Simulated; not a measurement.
Zinc-blende ZnTe, treated with BLYP (plane waves, PAW).

Input:

Input:
```yaml
crystal:
  lattice:
    - [0.0, 3.1572428001, 3.1572428001]
    - [3.1572428001, 0.0, 3.1572428001]
    - [3.1572428001, 3.1572428001, 0.0]
  atoms:
    - { symbol: Zn, position: [0.0, 0.0, 0.0] }
    - { symbol: Te, position: [0.25, 0.25, 0.25] }
basis:
  ecutwfc: 520
  ecutrho_ratio: 4
  xc_grid: 2
kpoints:
  mp_grid: { grid: [10, 10, 10] }
  band_path:
    path:
      - [0.0, 0.0, 0.0]
      - [-0.05, -0.05, 0.0]
      - [-0.1, -0.1, 0.0]
      - [-0.15, -0.15, 0.0]
      - [-0.2, -0.2, 0.0]
      - [-0.25, -0.25, 0.0]
      - [-0.3, -0.3, 0.0]
      - [-0.35, -0.35, 0.0]
      - [-0.4, -0.4, 0.0]
      - [-0.45, -0.45, 0.0]
      - [-0.5, -0.5, 0.0]
      - [-0.4375, -0.4375, 0.125]
      - [-0.375, -0.375, 0.25]
      - [-0.375, 0.0, 0.375]
      - [-0.3375, 0.0, 0.3375]
      - [-0.3, 0.0, 0.3]
      - [-0.2625, 0.0, 0.2625]
      - [-0.225, 0.0, 0.225]
      - [-0.1875, 0.0, 0.1875]
      - [-0.15, 0.0, 0.15]
      - [-0.1125, 0.0, 0.1125]
      - [-0.075, 0.0, 0.075]
      - [-0.0375, 0.0, 0.0375]
      - [0.0, 0.0, 0.0625]
      - [0.0, 0.0, 0.125]
      - [0.0, 0.0, 0.1875]
      - [0.0, 0.0, 0.25]
      - [0.0, 0.0, 0.3125]
      - [0.0, 0.0, 0.375]
      - [0.0, 0.0, 0.4375]
      - [0.0, 0.0, 0.5]
      - [-0.083333, -0.041667, 0.458333]
      - [-0.166667, -0.083333, 0.416667]
      - [-0.25, -0.125, 0.375]
      - [-0.333333, -0.166667, 0.333333]
      - [-0.416667, -0.208333, 0.291667]
      - [-0.5, -0.25, 0.25]
      - [-0.5, -0.3125, 0.1875]
      - [-0.5, -0.375, 0.125]
      - [-0.5, -0.4375, 0.0625]
    npoints: 1
hamiltonian:
  xc: blyp
  dispersion: none
  pseudopotentials: { kind: paw }
scf:
  occupations: { method: fermi_dirac, width: 0.01 }
  convergence: { dr2_threshold: 0.0000000002 }
output:
  forces: true
  stress: true
  eigenvalues: true
  write_bands: true
```

Output (set-up and result lines):

```
Crystal: 2 atoms, lattice volume = 62.944 Å³
Basis set: ecut = 520 eV, 1687 PW (Γ), exchange–correlation on 72×72×72 points (8 copies of the dense FFT grid, shifted against one another)
Bands: 18, of which v1, the nominal top of the filled ones, is band 14 counted from 1 (13 counted from 0)
Symmetry: 24 space group operations
Space group: F-43m (ITA 216), of the structure as read, at distance tolerance 4.0e-5 Å
k-points: 47 of 1000 (time reversal used)
Functional: x = b88, c = lyp
SCF iter   1: F=—  HF=-10326.794714 eV  |F-HF|=—  |Δ(HF+E_count)|=         —  Δρ=3.48e-3  dr2=5.07e-3
SCF iter   2: F=—  HF=-10326.792936 eV  |F-HF|=—  |Δ(HF+E_count)|=   1.78e-3  Δρ=1.70e-3  dr2=1.00e-3
  ...
SCF iter   8: F=—  HF=-10326.792799 eV  |F-HF|=—  |Δ(HF+E_count)|=   1.92e-8  Δρ=1.38e-6  dr2=5.47e-10
SCF iter   9: F=-10326.792799 eV  HF=-10326.792799 eV  |F-HF|=7.28e-12  |Δ(HF+E_count)|=  1.46e-10  Δρ=7.95e-8  dr2=2.47e-12
SCF 1 converged in 9 iterations: F = -10326.792799 eV  dr2 = 2.47e-12
SCF converged after 9 iterations
Free energy (F): -10326.792799 eV
Internal energy: -10326.792799 eV  (E = F + TS)
E sigma→0 (E₀):  -10326.792799 eV
Fermi energy:    6.389342 eV
--- Forces (eV/Å), atoms counted from 1 ---
  atom   1  Zn     0.00000000    -0.00000000     0.00000000
  atom   2  Te    -0.00000000     0.00000000    -0.00000000
--- Stress (GPa, compression-positive) ---
        0.000044       0.000000      -0.000000
       -0.000000       0.000044       0.000000
       -0.000000       0.000000       0.000044
  P = ⅓ Tr σ = 0.0000 GPa (0.000 kbar)
```

The PAW data were made under PBE.

Note: the cell is over a tenth larger in volume than the published one of the same zinc-blende phase: BLYP's own overestimate.
